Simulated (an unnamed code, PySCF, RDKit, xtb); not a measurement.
# Which structure has the formula H2SO?, part 2 of 2

Given the formula H2SO and nothing else, which arrangement of the atoms is the most stable in the gas at 298.15 K, and what are its properties?

xtb, the unnamed code and PySCF; isolated molecules. Earlier steps stand in the parts before.

## (14) Electronic excitations (TD-B3LYP/def2-SVPD)

An in-house driver calls PySCF's response routines at TD-B3LYP/def2-SVPD; it has no typed input.

The program printed:

```text
coarse grid: 3952 points
cycle   1  E = -474.3191698755  dE =  1.771e-01  |g| = 5.511e-01  |ddm| = 1.967e+00
cycle   2  E = -474.1644029557  dE =  1.548e-01  |g| = 1.036e+00  |ddm| = 1.152e+00
cycle   3  E = -474.3769681376  dE = -2.126e-01  |g| = 7.107e-02  |ddm| = 7.658e-01
cycle   4  E = -474.3782314586  dE = -1.263e-03  |g| = 1.692e-02  |ddm| = 9.321e-02
cycle   5  E = -474.3783163183  dE = -8.486e-05  |g| = 3.901e-03  |ddm| = 2.618e-02
cycle   6  E = -474.3783203801  dE = -4.062e-06  |g| = 7.231e-04  |ddm| = 5.587e-03
final grid: 33704 points
cycle   7  E = -474.4298735257  dE = -8.054e-06  |g| = 1.465e-03  |ddm| = 1.190e-02
cycle   8  E = -474.4298729240  dE =  6.017e-07  |g| = 2.350e-03  |ddm| = 3.230e-03
cycle   9  E = -474.4298740082  dE = -1.084e-06  |g| = 2.970e-04  |ddm| = 1.847e-03
cycle  10  E = -474.4298740274  dE = -1.926e-08  |g| = 7.882e-05  |ddm| = 3.461e-04
cycle  11  E = -474.4298740290  dE = -1.613e-09  |g| = 1.148e-05  |ddm| = 1.044e-04
cycle  12  E = -474.4298740291  dE = -3.899e-11  |g| = 2.918e-06  |ddm| = 2.001e-05
converged SCF energy = -474.4298740291

Static polarisability (au): isotropic 28.520, principal 26.476 27.021 32.064

Singlet excitations
state   eV       nm        f      main configurations
  1   4.4082    281.3   0.00134   H->L 0.98
  2   5.8572    211.7   0.03789   H->L+1 0.99
  3   6.1409    201.9   0.01041   H-1->L 0.98
  4   6.6264    187.1   0.00969   H->L+2 0.97
  5   7.4717    165.9   0.00555   H->L+3 0.99
  6   7.6251    162.6   0.03169   H-1->L+1 0.93
  7   7.8326    158.3   0.03075   H->L+4 0.93
  8   8.2902    149.6   0.05026   H->L+5 0.94

Triplet excitations (Tamm-Dancoff, eV): 3.6721 5.3882 5.4102
```

The roots found:

```tsv
excited state	energy (eV)	strength
1	4.408	0.0013
2	5.857	0.0379
3	6.141	0.0104
4	6.626	0.0097
5	7.472	0.0056
6	7.625	0.0317
7	7.833	0.0307
8	8.290	0.0503
```

## (15) NMR shieldings (GIAO PBE0/pcSseg-1)

An in-house driver calls PySCF's response routines at GIAO PBE0/pcSseg-1; it has no typed input.

The program printed:

```text
coarse grid: 3952 points
cycle   1  E = -474.2561820151  dE =  1.771e-01  |g| = 5.390e-01  |ddm| = 1.798e+00
cycle   2  E = -474.1849635076  dE =  7.122e-02  |g| = 8.198e-01  |ddm| = 8.053e-01
cycle   3  E = -474.3079919927  dE = -1.230e-01  |g| = 6.709e-02  |ddm| = 5.185e-01
cycle   4  E = -474.3089958023  dE = -1.004e-03  |g| = 1.268e-02  |ddm| = 6.922e-02
cycle   5  E = -474.3090305384  dE = -3.474e-05  |g| = 3.058e-03  |ddm| = 1.726e-02
cycle   6  E = -474.3090322171  dE = -1.679e-06  |g| = 5.363e-04  |ddm| = 3.386e-03
final grid: 33704 points
cycle   7  E = -474.3325507366  dE = -9.648e-06  |g| = 4.571e-03  |ddm| = 1.118e-02
cycle   8  E = -474.3325468739  dE =  3.863e-06  |g| = 6.513e-03  |ddm| = 6.509e-03
cycle   9  E = -474.3325540880  dE = -7.214e-06  |g| = 6.903e-04  |ddm| = 3.758e-03
cycle  10  E = -474.3325541815  dE = -9.350e-08  |g| = 5.911e-05  |ddm| = 6.670e-04
cycle  11  E = -474.3325541823  dE = -7.748e-10  |g| = 2.098e-05  |ddm| = 8.299e-05
converged SCF energy = -474.3325541823

GIAO shielding tensors (ppm)
atom      isotropic    diamagn.    paramagn.     s11        s22        s33       span
  0 O      399.402     386.958      12.445    322.574    426.355    449.278    126.704
  1 S      167.523    1052.551    -885.027   -359.000    101.925    759.644   1118.644
  2 H       30.651      31.419      -0.768     18.796     28.118     45.038     26.242
  3 H       23.777      28.379      -4.602     18.940     20.588     31.803     12.864
```

Isotropic shieldings, averaged over atoms that the bond graph makes equivalent (absolute, not shifts):

```tsv
atoms	shielding (ppm)
O1	399.4
S2	167.5
H3	30.65
H4	23.78
```

## (16) The cation at the same geometry (PBE0/def2-TZVPD)

Contents of input.yaml:

```yaml
basis:
  gaussian:
    orbitals: def2-TZVPD
crystal:
  periodic: [false, false, false]
  atoms:
    - {symbol: O, position_ang: [-0.172679, -1.127219, 0.390941]}
    - {symbol: S, position_ang: [-0.347317, -0.427189, -1.100365]}
    - {symbol: H, position_ang: [-0.347787, -0.448905, 1.051204]}
    - {symbol: H, position_ang: [-1.654827, -0.697217, -1.300910]}
total_charge: 1
magnetization:
  spin_polarized: true
  initial_magnetization: 1
hamiltonian:
  xc: {name: PBE0}
```

Run with:

```console
dft run input.yaml --threads 1 --pin off --max-ram 2610MiB --events-out events.jsonl --progress --plain --runs-dir runs
```

The program printed:

```text
Warning: RAYON_NUM_THREADS=1 ignored (pool sized by the plan → 1); use --threads N
[... 2 set-up lines as earlier in the session ...]
  parameter a = 0.25
  parameter kappa = 0.804
  parameter beta = 0.06672455060314922
  exchange = (1 - a)*pbe_x(kappa = kappa, mu = beta*pi^2/3) + a*exact_x
  correlation = pbe_c(beta = beta)
601 factors; their error is unknown
mean field evaluation 1: about -12886.6921 eV, gradient 6.3e1 eV
mean field evaluation 2: about -12801.2443 eV, gradient 1.3e2 eV
mean field evaluation 4: about -12899.5109 eV, gradient 5.8e0 eV
mean field evaluation 8: about -12899.6333 eV, gradient 1.1e-1 eV
mean field evaluation 16: about -12899.6647 eV, gradient 4.8e-4 eV
mean field -12899.66467128 eV, -474.0539329629 hartree, gradient 7.2e-6 eV, S^2 0.756150; 0 other end points of the search recorded, 0 dependent functions left out
reference -12899.66469736 eV, -474.0539339212 hartree; 13, 12 occupied and 91, 92 virtual orbitals, 601 factors
Total energy: -12899.66469736 eV, -474.0539339212 hartree
```

Run time: 6 s. Hardware: 1 thread of Intel Xeon at 2.50GHz (Skylake/Cascade Lake), shared host.

Difference from the parent: 9.83 eV.

## (17) The anion at the same geometry (PBE0/def2-TZVPD)

input.yaml, as its differences from that of step 16:

```diff
@@ -1,4 +1 @@
-basis:
-  gaussian:
-    orbitals: def2-TZVPD
 crystal:
@@ -10,3 +7,8 @@
     - {symbol: H, position_ang: [-1.654827, -0.697217, -1.300910]}
-total_charge: 1
+basis:
+  gaussian:
+    orbitals: def2-TZVPD
+total_charge: -1
+hamiltonian:
+  xc: pbe0
 magnetization:
@@ -14,3 +16,3 @@
   initial_magnetization: 1
-hamiltonian:
-  xc: {name: PBE0}
+scf:
+  lower_state_search: "off"
```

Run with:

```console
dft run input.yaml --threads 1 --pin off --max-ram 2610MiB --events-out events.jsonl --progress --plain --runs-dir runs
```

The program printed (excerpt; [...] marks lines left out):

```text
Warning: RAYON_NUM_THREADS=1 ignored (pool sized by the plan → 1); use --threads N
[... 2 set-up lines as earlier in the session ...]
[...]
601 factors; their error is unknown
[...]
mean field -12908.96404864 eV, -474.3956787775 hartree, gradient 8.9e-6 eV, S^2 0.750987; 0 other end points of the search recorded, 0 dependent functions left out
reference -12908.96407442 eV, -474.3956797250 hartree; 14, 13 occupied and 90, 91 virtual orbitals, 601 factors
Total energy: -12908.96407442 eV, -474.3956797250 hartree
Checks for a lower state left out: stability, starts, cluster_reference, orbital_swaps, neighbouring_geometries, increment
```

Wall time 4.2 s (1 thread of Intel Xeon at 2.50GHz (Skylake/Cascade Lake), shared host).

Parent less the species with the added electron: -0.54 eV. The extra electron isn't bound at this geometry, so the number measures the basis, not the molecule.

## (18) The triplet at the same geometry (PBE0/def2-TZVPD)

input.yaml, as its differences from that of step 17:

```diff
@@ -10,9 +10,7 @@
     orbitals: def2-TZVPD
-total_charge: -1
-hamiltonian:
-  xc: pbe0
+total_charge: 0
 magnetization:
   spin_polarized: true
-  initial_magnetization: 1
-scf:
-  lower_state_search: "off"
+  initial_magnetization: 2
+hamiltonian:
+  xc: {name: PBE0}
```

Run with:

```console
dft run input.yaml --threads 1 --pin off --max-ram 2610MiB --events-out events.jsonl --progress --plain --runs-dir runs
```

The program printed (excerpt; [...] marks lines left out):

```text
Warning: RAYON_NUM_THREADS=1 ignored (pool sized by the plan → 1); use --threads N
[... 7 set-up lines as earlier in the session ...]
601 factors; their error is unknown
mean field evaluation 1: about -12901.7424 eV, gradient 3.6e1 eV
mean field evaluation 2: about -12875.5246 eV, gradient 8.2e1 eV
mean field evaluation 4: about -12905.8418 eV, gradient 3.7e0 eV
mean field evaluation 8: about -12905.9339 eV, gradient 1.6e-1 eV
mean field evaluation 16: about -12905.9341 eV, gradient 3.5e-4 eV
mean field -12905.93408982 eV, -474.2843298445 hartree, gradient 5.0e-5 eV, S^2 2.008172; 0 other end points of the search recorded, 0 dependent functions left out
reference -12905.93413679 eV, -474.2843315706 hartree; 14, 12 occupied and 90, 92 virtual orbitals, 601 factors
Total energy: -12905.93413679 eV, -474.2843315706 hartree
```

Wall time 5.4 s (1 thread of Intel Xeon at 2.50GHz (Skylake/Cascade Lake), shared host).

It lies 3.57 eV above the singlet.

## (19) Stability of the closed-shell solution (PBE0/def2-SVP)

Contents of input.py:

```python
# OS
from pyscf import gto, dft

molecule = gto.M(
    atom=[
    ('O', (-0.172679, -1.127219, 0.390941)),
    ('S', (-0.347317, -0.427189, -1.100365)),
    ('H', (-0.347787, -0.448905, 1.051204)),
    ('H', (-1.654827, -0.697217, -1.300910)),
],
    max_memory=1860,
    verbose=3,
    charge=0,
    basis='def2-svp',
)

myscf = dft.RKS(molecule, xc='pbe0')
myscf = myscf.density_fit(auxbasis='def2-universal-jkfit')
myscf.grids.level = 3
myscf.max_cycle = 100
myscf.kernel()
if not myscf.converged:
    myscf = myscf.newton().run(myscf.mo_coeff, myscf.mo_occ)

etot = myscf.e_tot
print(f'total energy: {etot:.8f} hartree')
mo_i, mo_e, stable_i, stable_e = myscf.stability(internal=True, external=True, return_status=True)
print('stable: internal', stable_i, 'external', stable_e)
```

Run with:

```console
OMP_NUM_THREADS=1 python input.py
```

The program printed:

```text
converged SCF energy = -474.170522261811
total energy: -474.17052226 hartree
<class 'pyscf.df.df_jk.DFRKS'> wavefunction is stable in the internal stability analysis
<class 'pyscf.df.df_jk.DFRKS'> wavefunction is stable in the real -> complex stability analysis
<class 'pyscf.df.df_jk.DFRKS'> wavefunction is stable in the RHF/RKS -> UHF/UKS stability analysis
stable: internal True external True
```

## (20) Results

This closing draws on all 2 parts.

```
                                                    quantity                                                                   value
                                      lowest structure found                                                         OS, singlet, C1
                                               next finalist                          [O-][SH2+], singlet, 19.1 kcal/mol higher in G
                   share at equilibrium, among the finalists                                                                 100.0 %
                                                      funnel  17 starts, 3 minima at GFN2-xTB, 6 screening runs, 3 relaxed, 3 ranked
harmonic wavenumbers, lowest and highest (PBE0-D4/def2-TZVP)                                                       495 and 3831 cm⁻¹
                         rotational constants, same geometry                                              6.736, 0.5157, 0.5012 cm⁻¹
                             dipole moment (PBE0/def2-TZVPD)                                                                  1.61 D
                               HOMO energy (PBE0/def2-TZVPD)                                                                -7.14 eV
                               LUMO energy (PBE0/def2-TZVPD)                                                                -1.00 eV
                             HOMO–LUMO gap (PBE0/def2-TZVPD)                                                                 6.14 eV
                      lowest excitation (TD-B3LYP/def2-SVPD)                                                     4.41 eV (f = 0.001)
                strongest of the states computed, same level                                                     8.29 eV (f = 0.050)
         lowest triplet excitation, same level, Tamm-Dancoff                                                                 3.67 eV
                                  vertical ionisation energy                                                                 9.83 eV
                                  vertical electron affinity                      -0.54 eV (unbound: the value depends on the basis)
                               vertical triplet less singlet                                                                +3.57 eV
```

**Reading.** `OS` comes out lowest. Among the finalists first place is clear (19.1 kcal/mol); structures outside the list aren't covered. GFN2-xTB, HF/STO-3G, r2SCAN-D4/def2-SVP, PBE0-D4/def2-TZVP, HF/def2-TZVPP and MP2/def2-TZVPP already put its bonding pattern lowest among the structures in one piece. The search is not exhaustive (a finite list of starts, one conformer a finalist), so a lower isomer can't be ruled out.
